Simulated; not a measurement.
The input, for the program:

```yaml
crystal:
  periodic: [false, false, false]
  atoms:
    - {symbol: P, position_ang: [0.041622, 0.000000, 0.000000]}
    - {symbol: H, position_ang: [0.182325, 0.000000, -1.504740]}
    - {symbol: H, position_ang: [-0.821841, 1.169392, 0.000000]}
    - {symbol: H, position_ang: [-0.821841, -1.169392, 0.000000]}
    - {symbol: H, position_ang: [0.182325, 0.000000, 1.504740]}
basis:
  gaussian: {orbitals: def2-TZVP}
total_charge: -1
magnetization: {spin_polarized: true, initial_magnetization: 4}
correlation: {method: ccsd, electrons: valence}
scf: {lower_state_search: off}
output: {forces: true}
```

```sh
$ dft run in.yaml --threads 1 --pin off --events-out ev --progress --plain --max-ram 2393MiB
```

Output:

```
these checks for a lower state are left out or cut short: starts, cluster_reference, orbital_swaps, neighbouring_geometries, increment
416 factors; integrals over basis functions are off by at most 1.1e-3 eV
mean field evaluation 1: about -9321.3603 eV, gradient 1.3e1 eV
mean field evaluation 2: about -9321.4148 eV, gradient 1.3e1 eV
mean field evaluation 4: about -9323.1644 eV, gradient 2.1e0 eV
mean field evaluation 8: about -9323.2457 eV, gradient 2.8e-3 eV
mean field evaluation 16: about -9323.2457 eV, gradient 2.3e-6 eV
a density is far from that of the atoms, so the factors are made again for it
441 factors; integrals over basis functions are off by at most 1.1e-3 eV
mean field evaluation 32: about -9323.2462 eV, gradient 1.7e-6 eV
mean field -9323.24616088 eV, -342.6229768891 hartree, gradient 2.5e-6 eV, S^2 6.041597; 1 other end points of the search recorded, 0 dependent functions left out
5 core orbitals not correlated: weight in the atoms' cores, before any rotation towards them, 1.000 or more for the frozen orbitals, at most 0.000 for the correlated occupied ones
reference -9323.24616088 eV, -342.6229768891 hartree; 7, 3 occupied and 49, 53 virtual orbitals, 441 factors
second order -4.90334585 eV of doubles, -0.00000000 eV of singles
cycle   1  -5.48793113 eV  change   -5.8e-1 eV  update   6.8e-2
cycle   2  -5.73978935 eV  change   -2.5e-1 eV  update   2.8e-2
cycle   3  -5.76412161 eV  change   -2.4e-2 eV  update   9.4e-3
cycle   4  -5.76367117 eV  change    4.5e-4 eV  update   3.2e-3
cycle   5  -5.76348908 eV  change    1.8e-4 eV  update   1.0e-3
cycle   6  -5.76357930 eV  change   -9.0e-5 eV  update   3.4e-4
cycle   7  -5.76360107 eV  change   -2.2e-5 eV  update   1.4e-4
cycle   8  -5.76357850 eV  change    2.3e-5 eV  update   5.7e-5
cycle   9  -5.76356774 eV  change    1.1e-5 eV  update   1.6e-5
cycle  10  -5.76357067 eV  change   -2.9e-6 eV  update   4.8e-6
cycle  11  -5.76357067 eV  change   -8.5e-9 eV  update   1.9e-6
cycle  12  -5.76357057 eV  change    1.0e-7 eV  update   7.3e-7
cycle  13  -5.76357006 eV  change    5.1e-7 eV  update   2.7e-7
cycle  14  -5.76357004 eV  change    1.3e-8 eV  update   9.2e-8
the calculation of the forces begins
Total energy: -9329.00973092 eV, -342.8347841815 hartree
Atom 0 at     0.041622     0.000000     0.000000 Å, force     6.123664    -0.000000     0.000000 eV/Å
Atom 1 at     0.182325     0.000000    -1.504740 Å, force    -0.967202     0.000000    -0.908628 eV/Å
Atom 2 at    -0.821841     1.169392     0.000000 Å, force    -2.094630     3.349516    -0.000000 eV/Å
Atom 3 at    -0.821841    -1.169392     0.000000 Å, force    -2.094630    -3.349516    -0.000000 eV/Å
Atom 4 at     0.182325     0.000000     1.504740 Å, force    -0.967202     0.000000     0.908628 eV/Å
Dipole moment:     0.118777    -0.000000    -0.000000 e Å
Checks for a lower state left out: starts, cluster_reference, orbital_swaps, neighbouring_geometries, increment
```

Forces (eV/Å):
```
P    6.124  0.000  0.000
H   -0.967  0.000 -0.909
H   -2.095  3.350  0.000
H   -2.095 -3.350  0.000
H   -0.967  0.000  0.909
```

Ran on 1 thread of Arm Neoverse V1, shared host: 5.5 s wall, 0.21 GiB peak host memory.
